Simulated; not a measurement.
PdS (P4₂/m, No. 84) was calculated with r²SCAN (plane waves, PAW).

Numerical settings: plane-wave cutoff 560 eV, 10×10×8 k mesh (along the axes of the cell as run), Fermi–Dirac smearing 0.05 eV, scalar-relativistic PAW data made under PBE.

Computed points:

```tsv
V (Å³/atom)	E − E_lowest (meV/atom)	P (GPa)
16.687	11.74	5.64
17.035	2.82	2.65
17.382	0.00	0.01
17.730	2.58	-2.33
18.078	9.92	-4.39
```

### Question
Estimate the bulk modulus from the pressures at 17.035 and 17.730 Å³/atom, and compare it with a fit to all energies.

### Answer
B = −V dP/dV. Between V = 17.035 and 17.730 Å³/atom, dP/dV = (-2.33 − (2.65))/(17.730 − 17.035) = -7.17 GPa per Å³/atom; at the midpoint 17.383 Å³/atom this gives B ≈ 125 GPa. The third-order Birch–Murnaghan fit gives V0 = 17.383 Å³/atom, B0 = 124 GPa, B′ = 5.2, which lies within 1 % of that estimate.

Shape and atoms are relaxed at each volume.

Note: the bulk modulus comes from volumes at which shape and atoms were relaxed.

Computed values are for the static lattice.

It cost roughly 4 core-hours of CPU time.

The program is a first-principles code.
